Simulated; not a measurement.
Born–Oppenheimer molecular dynamics of CH4 + F (6 atoms, charge -1, multiplicity 1). It starts from a relaxed structure.

Method: RKS PBE0/def2-SVP.

```json
{
  "ensemble": "NVT, Langevin thermostat",
  "time step": "1 fs",
  "steps asked": "150",
  "set temperature": "300 K",
  "friction": "0.01 /fs",
  "temperature schedule": "37 steps to 300 K, then 113 steps to 10 K",
  "seed": "609265"
}
```

First frame:

```xyz
6
Properties=species:S:1:pos:R:3
F -0.986 0.241 -2.015
C 0.194 -0.048 0.396
H -0.436 0.362 1.210
H 1.169 0.476 0.444
H -0.326 0.079 -0.671
H 0.384 -1.112 0.637
```

Q: What does the run give?

A: All steps were run.

| Property | Result |
| --- | --- |
| steps done | 150 |
| time covered | 150 fs |
| mean temperature over the second half | 276 K |
| spread of the potential energy over the second half | 7.3 meV per atom |
| mean potential energy of the second half above the start | 28.2 meV per atom |

The schedule's set-point averaged 106 K over the second half and the system 276 K, so it lags behind the ramp. A run of 0.15 ps of so small a system gives no equilibrium averages. Limits of this set-up: an anion without diffuse functions, the dipole of an ion depends on the origin.

Q: What happens to the structure?

A: The same pairs are bonded in the first frame and the last. Pairs count as bonded within 1.25 times the sum of covalent radii (0.12 Å more for H–H). Another seed would give other details.

Q: How do temperature and energy run in time?

A: 
| time (fs) | T (K) | potential energy less start (eV) |
| --- | --- | --- |
| 0.0 | 250 | 0.000 |
| 5.0 | 103 | 0.134 |
| 10.0 | 226 | 0.077 |
| 15.0 | 197 | 0.089 |
| 20.0 | 114 | 0.163 |
| 25.0 | 160 | 0.132 |
| 30.0 | 105 | 0.165 |
| 35.0 | 205 | 0.113 |
| 40.0 | 263 | 0.126 |
| 45.0 | 199 | 0.144 |
| 50.0 | 453 | 0.058 |
| 55.0 | 280 | 0.218 |
| 60.0 | 415 | 0.088 |
| 65.0 | 317 | 0.197 |
| 70.0 | 265 | 0.203 |
| 75.0 | 301 | 0.193 |
| 80.0 | 307 | 0.221 |
| 85.0 | 324 | 0.170 |
| 90.0 | 366 | 0.168 |
| 95.0 | 266 | 0.224 |
| 100.0 | 405 | 0.117 |
| 105.0 | 322 | 0.211 |
| 110.0 | 326 | 0.181 |
| 115.0 | 236 | 0.233 |
| 120.0 | 238 | 0.191 |
| 125.0 | 257 | 0.145 |
| 130.0 | 212 | 0.154 |
| 135.0 | 242 | 0.109 |
| 140.0 | 185 | 0.136 |
| 145.0 | 227 | 0.108 |
| 150.0 | 196 | 0.109 |

Time of the run: 110 s on 1 CPU thread of a shared host.
